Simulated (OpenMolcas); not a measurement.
# C2H5O (SMILES C[CH]O): a chain of runs

We compute a series of 16 runs (UHF/ANO-RCC-MB, CASSCF(3,3)/ANO-RCC-VDZ, MRCI(3,3)/ANO-RCC-VDZ, CASPT2(3,3)/ANO-RCC-VDZ, MC-PDFT[trevPBE](3,3)/ANO-RCC-VDZ, CASPT2[IPEA 0](3,3)/ANO-RCC-VDZ, CASPT2[IPEA 0.1](3,3)/ANO-RCC-VDZ, MC-PDFT[ftrevPBE](3,3)/ANO-RCC-VDZ) of C2H5O. 

The calculation is run with OpenMolcas 26.06.

1 further run of the same task is left out (it didn't finish).

## (1) The system as given

C2H5O: 8 atoms, total charge 0, spin state doublet. SMILES: `C[CH]O`. Geometry: relaxed at GFN2-xTB. This is one conformer, not always the lowest.

Bond lengths: C1–C2 1.476 Å, C2–O3 1.377 Å, C1–H4 1.094 Å, C1–H5 1.094 Å, C1–H6 1.087 Å, C2–H7 1.074 Å, O3–H8 0.961 Å. Angles: C1–C2–O3 117.6°, C1–C2–H7 123.0°, O3–C2–H7 119.3°, C2–C1–H4 111.7°, C2–C1–H5 111.7°, C2–C1–H6 108.8°, C2–O3–H8 109.9°, H4–C1–H5 107.0°, H4–C1–H6 108.8°, H5–C1–H6 108.9°.

## (2) The energy at UHF/ANO-RCC-MB (DKH2) (run 1)

File step1.inp:

```
* C2H5O Hartree-Fock
&gateway
coord
8
bohr
C     -0.89357590     1.46733454    -0.59065280
C      0.37701926    -0.97625141    -0.15321899
O      1.43451000    -1.38316614     2.18943669
H     -2.88772829     1.21422462    -1.07682264
H     -0.02137280     2.51335464    -2.14722021
H     -0.76728550     2.59569001     1.12005957
H      0.52933118    -2.41497550    -1.57701425
H      2.22910204    -3.01619187     2.23545152
basis = ANO-RCC-MB
group = NoSym
&seward
&scf
uhf
spin = 2
prorbitals = 1
```

On the command line:

```
export MOLCAS_MEM=1860
pymolcas step1.inp > step1.log
```

Standard output (excerpt; [...] marks lines left out):

```text
--- Start Module: gateway ---
[...]
--- Stop Module: gateway /rc=_RC_ALL_IS_WELL_ ---
--- Start Module: seward ---
[...]
      Basis functions           20
--- Stop Module: seward /rc=_RC_ALL_IS_WELL_ ---
[...]
--- Start Module: scf ---
[...]
       Convergence after  11 Iterations
[...]
::    Total SCF energy                               -153.3695648843
[...]
      Total spin, S                                     0.5058031273
[...]
      Total electronic charge=   25.000000
      Total            charge=   -0.000000
[...]
      Dipole Moment (debye):
      Origin of the operator (angstrom)=    0.1859   -0.1802    0.2895
                   X=  1.4483E-01               Y= -1.2117E+00               Z= -1.2141E+00           Total=  1.7214E+00
      Quadrupole Moment (debye*angstrom):
[...]
--- Stop Module: scf /rc=_RC_ALL_IS_WELL_ ---
[...]
```

Wall time 2.4 s (1 thread of Arm Neoverse V1, shared host); peak memory 0.38 GiB.

## (3) The excited states at CASSCF(3,3)/ANO-RCC-VDZ (DKH2, RICD fitting, 6 states averaged) (run 2)

File step2.input:

```
* C2H5O CASSCF

&GATEWAY
 Coord
 8
 bohr
 C     -0.89357590     1.46733454    -0.59065280
 C      0.37701926    -0.97625141    -0.15321899
 O      1.43451000    -1.38316614     2.18943669
 H     -2.88772829     1.21422462    -1.07682264
 H     -0.02137280     2.51335464    -2.14722021
 H     -0.76728550     2.59569001     1.12005957
 H      0.52933118    -2.41497550    -1.57701425
 H      2.22910204    -3.01619187     2.23545152
 Basis
 ANO-RCC-MB
 Group
 NoSym

&SEWARD

&RASSCF
 FileOrb
 $CurrDir/step1.UnaOrb
 Alter
 2
 1 11 12
 1 14 15
 Spin
 2
 Nactel
 3 0 0
 Inactive
 11
 Ras2
 3
 CIRoot
 6 6 1
 OrbListing
 Nothing
>>> COPY $Project.RunFile RUNFIL1
>>> COPY $Project.RasOrb INPORB

&GATEWAY
 Coord
 8
 bohr
 C     -0.89357590     1.46733454    -0.59065280
 C      0.37701926    -0.97625141    -0.15321899
 O      1.43451000    -1.38316614     2.18943669
 H     -2.88772829     1.21422462    -1.07682264
 H     -0.02137280     2.51335464    -2.14722021
 H     -0.76728550     2.59569001     1.12005957
 H      0.52933118    -2.41497550    -1.57701425
 H      2.22910204    -3.01619187     2.23545152
 Basis
 ANO-RCC-VDZ
 Group
 NoSym
 RICD

&SEWARD
>>> COPY $Project.RunFile RUNFIL2

&EXPBAS

&RASSCF
 FileOrb
 $Project.ExpOrb
 Spin
 2
 Nactel
 3 0 0
 Inactive
 11
 Ras2
 3
 CIRoot
 6 6 1
 OrbListing
 Few
```

On the command line:

```
export MOLCAS_MEM=1860
pymolcas step2.input > step2.log
```

Standard output (excerpt; [...] marks lines left out):

```text
--- Start Module: gateway ---
[...]
--- Stop Module: gateway /rc=_RC_ALL_IS_WELL_ ---
[...]
      Basis functions           20
[...]
      Number of active orbitals                  3
[...]
      Spin quantum number                      0.5
[...]
      Active orbitals                            3
[...]
      Number of CSFs                             8
[...]
      Number of root(s) required                 6
[...]
      Convergence after 28 iterations
[...]
      printout of CI-coefficients larger than  0.05 for root  1
      energy=    -153.358075
      conf/sym  111     Coeff  Weight
             1  2u0   0.99055 0.98118
             2  u20  -0.13274 0.01762
[...]
      Natural orbitals and occupation numbers for root  1
      sym 1:   1.997755   1.000001   0.002244
      Natural orbitals and occupation numbers for root  2
      sym 1:   1.013618   1.968457   0.017926
      Natural orbitals and occupation numbers for root  3
      sym 1:   1.984665   0.030507   0.984828
[...]
::    RASSCF root number  1 Total energy:   -153.35807515
::    RASSCF root number  2 Total energy:   -153.04121195
[...]
      Basis functions           37
[...]
      Convergence after 36 iterations
[...]
      Natural orbitals and occupation numbers for root  3
      sym 1:   1.000531   1.218399   0.781070
      Natural orbitals and occupation numbers for root  4
      sym 1:   1.000008   1.995118   0.004874
      Natural orbitals and occupation numbers for root  5
      sym 1:   1.650390   0.348441   1.001169
      Natural orbitals and occupation numbers for root  6
      sym 1:   0.999965   0.001020   1.999015
      ************************************************************************************************************************
      *                                                    Final results                                                     *
[...]
::    RASSCF root number  3 Total energy:   -153.17269573
::    RASSCF root number  4 Total energy:   -153.14485389
::    RASSCF root number  5 Total energy:   -153.08295971
::    RASSCF root number  6 Total energy:   -152.91458188
[...]
      Total electronic charge=   25.000000
      Total            charge=   -0.000000
[...]
      Dipole Moment (debye):
      Origin of the operator (angstrom)=    0.1859   -0.1802    0.2895
                   X= -5.2498E+00               Y=  8.8243E+00               Z= -3.6260E+00           Total=  1.0889E+01
      Quadrupole Moment (debye*angstrom):
[...]
```

Wall time 10 s (1 thread of Arm Neoverse V1, shared host); peak memory 0.38 GiB.

The roots found:

| excited state | energy (eV) |
| --- | --- |
| 1 | 3.394 |
| 2 | 7.905 |
| 3 | 8.663 |
| 4 | 10.347 |
| 5 | 14.929 |

Runs 3 to 7 aren't shown in full; the table further down has their settings and results.

## (4) The vertical excitations at CASPT2(3,3)/ANO-RCC-VDZ (DKH2, RICD fitting, fock type G3, ipea shift 0.25 Eh, pt2 variant MS, 6 states averaged) (run 8)

File step8.input:

```
&gateway
 coord
 8
 bohr
 C     -0.89357590     1.46733454    -0.59065280
 C      0.37701926    -0.97625141    -0.15321899
 O      1.43451000    -1.38316614     2.18943669
 H     -2.88772829     1.21422462    -1.07682264
 H     -0.02137280     2.51335464    -2.14722021
 H     -0.76728550     2.59569001     1.12005957
 H      0.52933118    -2.41497550    -1.57701425
 H      2.22910204    -3.01619187     2.23545152
 basis = ANO-RCC-VDZ
 group = NoSym
 ricd

&seward

&rasscf
 fileorb = $CurrDir/step2.RasOrb
 spin = 2
 nactel = 3 0 0
 inactive = 11
 ras2 = 3
 ciroot = 6 6 1
 orblisting = Few

&caspt2
 multistate = all
 ipea = 0.25
 imaginary = 0.1
 focktype = G3
```

On the command line:

```
export MOLCAS_MEM=1860
pymolcas step8.input > step8.log
```

Standard output (excerpt; [...] marks lines left out):

```text
--- Start Module: gateway ---
[...]
--- Stop Module: gateway /rc=_RC_ALL_IS_WELL_ ---
[...]
      Basis functions           37
[...]
--- Start Module: rasscf ---
[...]
      Number of active orbitals                  3
[...]
      Spin quantum number                      0.5
[...]
      Active orbitals                            3
[...]
      Number of CSFs                             8
[...]
      Number of root(s) required                 6
[...]
      Convergence after  4 iterations
[...]
      printout of CI-coefficients larger than  0.05 for root  1
      energy=    -153.463208
      conf/sym  111     Coeff  Weight
             1  2u0  -0.98762 0.97540
             2  u20  -0.15211 0.02314
[...]
      Natural orbitals and occupation numbers for root  1
      sym 1:   1.999751   1.000042   0.000206
      Natural orbitals and occupation numbers for root  2
      sym 1:   1.956984   0.043042   0.999974
      Natural orbitals and occupation numbers for root  3
      sym 1:   1.000531   1.218404   0.781065
      Natural orbitals and occupation numbers for root  4
      sym 1:   1.000008   1.995118   0.004874
      Natural orbitals and occupation numbers for root  5
      sym 1:   1.650391   0.348440   1.001169
      Natural orbitals and occupation numbers for root  6
      sym 1:   0.999965   0.001020   1.999015
      ************************************************************************************************************************
      *                                                    Final results                                                     *
[...]
::    RASSCF root number  1 Total energy:   -153.46320845
::    RASSCF root number  2 Total energy:   -153.33848302
[...]
      Total electronic charge=   25.000000
      Total            charge=   -0.000000
[...]
      Dipole Moment (debye):
      Origin of the operator (angstrom)=    0.1859   -0.1802    0.2895
                   X= -5.2498E+00               Y=  8.8244E+00               Z= -3.6259E+00           Total=  1.0889E+01
      Quadrupole Moment (debye*angstrom):
[...]
--- Stop Module: rasscf /rc=_RC_ALL_IS_WELL_ ---
[...]
--- Start Module: caspt2 ---
[...]
::    MS-CASPT2 Root  3     Total energy:   -153.48950532
::    MS-CASPT2 Root  4     Total energy:   -153.46827935
::    MS-CASPT2 Root  5     Total energy:   -153.43775125
::    MS-CASPT2 Root  6     Total energy:   -153.25383426
[...]
--- Stop Module: caspt2 /rc=_RC_ALL_IS_WELL_ ---
[...]
```

Wall time 4.8 s (1 thread of Arm Neoverse V1, shared host); peak memory 0.083 GiB.

The roots found:

| excited state | energy (eV) |
| --- | --- |
| 1 | 3.285 |
| 2 | 8.193 |
| 3 | 8.771 |
| 4 | 9.601 |
| 5 | 14.606 |

Runs 9 to 15 aren't shown in full; the table further down has their settings and results.

(Part 1 of 2 ends here.)
